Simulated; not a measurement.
## Energy of hypothetical Te in the β-W (A15) structure (space group No. 223) less that of trigonal Te, by level of theory

No measured value is used here.

| level (code) | value (meV/atom) |
|---|---|
| PBE | ? |
| PBEsol | 397 |
| PBE-D3(BJ) | 397 |

Task: Some entries are withheld; supply them.

Result: 
- PBE, value (meV/atom): 477

Each level is taken at its own relaxed cell. The program's density-functional and Hartree–Fock values are scalar-relativistic unless marked +SOC, with PAW data made under PBE.
